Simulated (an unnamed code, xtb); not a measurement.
## C3HO+: which of two structures lies lower

We compare I, the triplet with the links of `[CH+]=C=C=O`, with II, a singlet given by its coordinates. Both are isolated ions in the gas phase, relaxed with PBE0-D4/def2-TZVP.

I (Å):

```xyz
5

C    -0.3153    0.8219   -0.7830
C     1.2835   -1.2519   -0.7707
C     0.6221   -0.1097   -0.7372
O    -0.9871    1.7391   -0.7818
H     0.9884   -2.2830   -0.9651
```

II (Å):

```tsv
atom	x (Å)	y (Å)	z (Å)
C	-0.1495	0.6425	0.5735
C	-0.4481	0.2641	-0.5733
C	-0.7703	-0.0931	-1.7967
O	0.1583	0.9044	1.7199
H	0.1749	1.8359	2.0388
```

Close contacts (Å): C1–C2 1.24, C1–O4 1.22, C2–C3 1.31, O4–H5 0.98.

**Question.** Estimate which is lower in electronic energy at CCSD(T)/def2-TZVPP, and by roughly how much.

**Answer.** The CCSD(T)/def2-TZVPP calculation puts structure II lower, by 11.8 kJ/mol.

How the difference moves with the method:

| level | geometry | E(II) − E(I) (kJ/mol) | departure from the last row (kJ/mol) | job, with rough time for the two |
| --- | --- | --- | --- | --- |
| PBE0-D4/def2-TZVP | PBE0-D4/def2-TZVP | +19.7 | +31.5 | optimisation, 9.6 min |
| HF/def2-TZVPP | PBE0-D4/def2-TZVP | +83.5 | +95.3 | part of the CCSD(T) run |
| MP2/def2-TZVPP | PBE0-D4/def2-TZVP | −35.5 | −23.7 | part of the CCSD(T) run |
| CCSD(T)/def2-TZVPP | PBE0-D4/def2-TZVP | −11.8 |  | single point, 2.1 min |

PBE0-D4/def2-TZVP, HF/def2-TZVPP put the two in the other order. The largest departure from CCSD(T)/def2-TZVPP is that of HF/def2-TZVPP, 95.3 kJ/mol. At CCSD(T)/def2-TZVPP a singlet with the links of I lies below this triplet. Levels run at GFN2-xTB geometries aren't shown.

With harmonic frequencies from PBE0-D4/def2-TZVP (ideal gas, rigid rotor, one conformer each, 298.15 K, 1 atm): on the last row, ΔE + ΔZPE = −8.6, ΔH = −8.1, ΔG = −6.8 kJ/mol.

The T1 diagnostic of structure II is large, so the coupled-cluster value is less sure. Open shells are spin-unrestricted. The correlated steps freeze 4 core orbitals. ΔG holds the spin degeneracy. Programs: unnamed code; the last row on 2 threads of Intel(R) Xeon(R) Processor @ 2.50GHz (Skylake/Cascade Lake) on a shared host.

Run times: 10 timed runs behind this (inputs of 5 atoms), on 2 threads of Intel Xeon at 2.5 GHz (Skylake/Cascade Lake). The machines were shared, so the times are rough. The unnamed code was a development build.
